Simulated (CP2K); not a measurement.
# C2H6B (SMILES [CH2]BC), run twice

Wanted: the energy of C2H6B, PM3 (irac yes).

Program for the calculation: CP2K 2026.2.

1 further run of the same task is left out (it didn't finish).

## (1) Starting point

C2H6B has 9 atoms, charge 0, and is taken as a doublet. As SMILES, `[CH2]BC`. The shape is that of a PBE0-D4/def2-TZVP optimisation. This is one conformer, not always the lowest.

Bond lengths: C1–B2 1.531 Å, B2–C3 1.561 Å, C1–H4 1.088 Å, C1–H5 1.087 Å, B2–H6 1.202 Å, C3–H7 1.092 Å, C3–H8 1.097 Å, C3–H9 1.097 Å. Some angles: C1–B2–C3 122.9°, C1–B2–H6 118.3°, C3–B2–H6 118.8°, B2–C1–H4 122.7°, B2–C1–H5 123.3°, B2–C3–H7 115.2°, B2–C3–H8 109.8°, B2–C3–H9 110.0°, H4–C1–H5 113.9°, H7–C3–H8 108.4°.

## (2) The input as first written

run.inp reads:

```
&GLOBAL
    PROJECT_NAME run
    RUN_TYPE ENERGY
    PRINT_LEVEL MEDIUM
&END GLOBAL

&FORCE_EVAL
    METHOD QS
    &DFT
        CHARGE -4
        MULTIPLICITY 2
        UKS T
        &QS
            METHOD PM3
            EPS_DEFAULT 1.0E-10
            &SE
                &COULOMB
                    CUTOFF [angstrom] 50
                    RC_RANGE [angstrom] 0
                &END COULOMB
                &EXCHANGE
                    CUTOFF [angstrom] 50
                    RC_RANGE [angstrom] 0
                &END EXCHANGE
            &END SE
        &END QS
        &POISSON
            PERIODIC NONE
            POISSON_SOLVER ANALYTIC
        &END POISSON
        ! SCF settings
        &SCF
            SCF_GUESS ATOMIC
            EPS_SCF 1.0E-07
            MAX_SCF 46
            &OT
                MINIMIZER DIIS
                PRECONDITIONER FULL_ALL
            &END OT
            &OUTER_SCF
                EPS_SCF 1.0E-07
                MAX_SCF 2
            &END OUTER_SCF
        &END SCF
        ! extra output
        &PRINT
            &MOMENTS
                PERIODIC F
                REFERENCE COM
                MAX_MOMENT 1
            &END MOMENTS
            &MO_CUBES
                NLUMO 5
                NHOMO -1
                WRITE_CUBE F
            &END MO_CUBES
            &HIRSHFELD OFF
            &END HIRSHFELD
        &END PRINT
    &END DFT
    ! atoms, cell and kinds
    &SUBSYS
        &CELL
            ABC 13 13.4 13.2
            PERIODIC NONE
        &END CELL
        &COORD
            C     -0.840100     0.743300    -1.023500
            B      0.191800     0.540800     0.089100
            C      0.525000    -0.860100     0.691800
            H     -1.406600    -0.078400    -1.457800
            H     -1.074500     1.714900    -1.450600
            H      0.769100     1.506600     0.513000
            H     -0.036500    -1.695300     0.267500
            H      1.596100    -1.069200     0.576400
            H      0.364200    -0.849200     1.777100
        &END COORD
        &TOPOLOGY
            &CENTER_COORDINATES
            &END CENTER_COORDINATES
        &END TOPOLOGY
    &END SUBSYS
&END FORCE_EVAL
```

Launch:

```
$ OMP_NUM_THREADS=1 cp2k.psmp -i run.inp -o run.out
```

What it wrote:

```text
CP2K| version string:                                       CP2K version 2026.2
[...]
 GLOBAL| Method name                                                        CP2K
[...]
 GLOBAL| Run type                                                         ENERGY
[...]
                             - Atoms:                                          9
[...]
                             - Spherical basis functions:                     18
[...]
 Number of electrons:                                                         11
[...]
     1 OT DIIS     0.15E+00    0.0     0.23452464        -9.6774060585 -9.68E+00
[...]
    25 OT DIIS     0.15E+00    0.0     0.00000009       -12.7691187467 -8.54E-11
  *** SCF run converged in    25 steps ***
  Core-core repulsion energy [eV]:                            758.93034258315947
  Core Hamiltonian energy [eV]:                              -635.04676815586083
  Two-electron integral energy [eV]:                         -942.69793230630808
  Electronic energy [eV]:                                   -1106.39573430901487
  Total energy [eV]:                                         -347.46539172585540
  Atomic reference energy [eV]:                               387.27122213216859
  Heat of formation [kcal/mol]:                               917.94432880180216
[...]
 SE_DIPOLE| Moment [Debye]          1.73868078       1.50427018       1.56798940
 SE_DIPOLE| Derivative [a.u.]       0.00000000       0.00000000       0.00000000
 *** WARNING in qs_scf_post_se.F:140 :: Printing of MO cube files not ***
 *** implemented for Semi-Empirical method.                           ***
 ENERGY| Total FORCE_EVAL ( QS ) energy [hartree]            -12.769118746679887
[...]
```

It took 2.1 s on 1 thread of Arm Neoverse V1, shared host.

## (3) What went wrong

The program ended normally, but the settings are unsound, so its numbers aren't properties of the molecule.

What is wrong: the charge typed isn't that of the species meant. To mend it: charge 0 in place of -4.

## (4) Try two

mol.inp reads:

```
&GLOBAL
    PROJECT_NAME mol
    RUN_TYPE ENERGY
    PRINT_LEVEL MEDIUM
&END GLOBAL

&FORCE_EVAL
    METHOD QS
    &DFT
        MULTIPLICITY 2
        UKS T
        # Quickstep
        &QS
            METHOD PM3
            EPS_DEFAULT 1.0E-10
            &SE
                &COULOMB
                    CUTOFF [angstrom] 50
                    RC_RANGE [angstrom] 0
                &END COULOMB
                &EXCHANGE
                    CUTOFF [angstrom] 50
                    RC_RANGE [angstrom] 0
                &END EXCHANGE
            &END SE
        &END QS
        # no periodic images
        &POISSON
            PERIODIC NONE
            POISSON_SOLVER ANALYTIC
        &END POISSON
        &SCF
            SCF_GUESS ATOMIC
            EPS_SCF 1.0E-07
            MAX_SCF 40
            &OT
                MINIMIZER DIIS
                PRECONDITIONER FULL_ALL
                LINESEARCH GOLD
                ALGORITHM IRAC
            &END OT
            &OUTER_SCF
                EPS_SCF 1.0E-07
                MAX_SCF 5
            &END OUTER_SCF
        &END SCF
        &PRINT
            &MOMENTS
                PERIODIC F
                REFERENCE COM
                MAX_MOMENT 1
            &END MOMENTS
            &MO_CUBES
                NLUMO 5
                NHOMO -1
                WRITE_CUBE F
            &END MO_CUBES
            &HIRSHFELD OFF
            &END HIRSHFELD
        &END PRINT
    &END DFT
    &SUBSYS
        &CELL
            ABC 13 13.4 13.2
            PERIODIC NONE
        &END CELL
        &COORD
            C     -0.840100     0.743300    -1.023500
            B      0.191800     0.540800     0.089100
            C      0.525000    -0.860100     0.691800
            H     -1.406600    -0.078400    -1.457800
            H     -1.074500     1.714900    -1.450600
            H      0.769100     1.506600     0.513000
            H     -0.036500    -1.695300     0.267500
            H      1.596100    -1.069200     0.576400
            H      0.364200    -0.849200     1.777100
        &END COORD
        &TOPOLOGY
            &CENTER_COORDINATES
            &END CENTER_COORDINATES
        &END TOPOLOGY
    &END SUBSYS
&END FORCE_EVAL
```

Launch:

```
$ OMP_NUM_THREADS=1 cp2k.psmp -i mol.inp > mol.out 2>&1
```

What it wrote:

```text
CP2K| version string:                                       CP2K version 2026.2
[...]
 GLOBAL| Method name                                                        CP2K
[...]
 GLOBAL| Run type                                                         ENERGY
[...]
                             - Atoms:                                          9
[...]
                             - Spherical basis functions:                     18
[...]
 Number of electrons:                                                          9
[...]
     1 OT DIIS     0.15E+00    0.0     0.20586438       -11.0599201774 -1.11E+01
[...]
    33 OT DIIS     0.15E+00    0.0     0.00000007       -14.1993551356 -6.54E-13
  *** SCF run converged in    33 steps ***
  Core-core repulsion energy [eV]:                            758.93034258315947
  Core Hamiltonian energy [eV]:                              -559.24577571585803
  Two-electron integral energy [eV]:                        -1172.13733995351163
  Electronic energy [eV]:                                   -1145.31444569261384
  Total energy [eV]:                                         -386.38410310945432
  Atomic reference energy [eV]:                               387.27122213216859
  Heat of formation [kcal/mol]:                                20.45745227673028
[...]
 SE_DIPOLE| Moment [Debye]          0.15586554       0.25498513       0.11807891
 SE_DIPOLE| Derivative [a.u.]       0.00000000       0.00000000       0.00000000
 *** WARNING in qs_scf_post_se.F:140 :: Printing of MO cube files not ***
 *** implemented for Semi-Empirical method.                           ***
 ENERGY| Total FORCE_EVAL ( QS ) energy [hartree]            -14.199355135566144
[...]
```

Run time: 0.54 s. Hardware: 1 thread of Arm Neoverse V1, shared host.

## (5) Summary of results

Level: PM3 (irac yes).

```
         quantity          value
     total energy   -14.19936 Eh
    dipole moment         0.32 D
heat of formation  20.5 kcal/mol
```
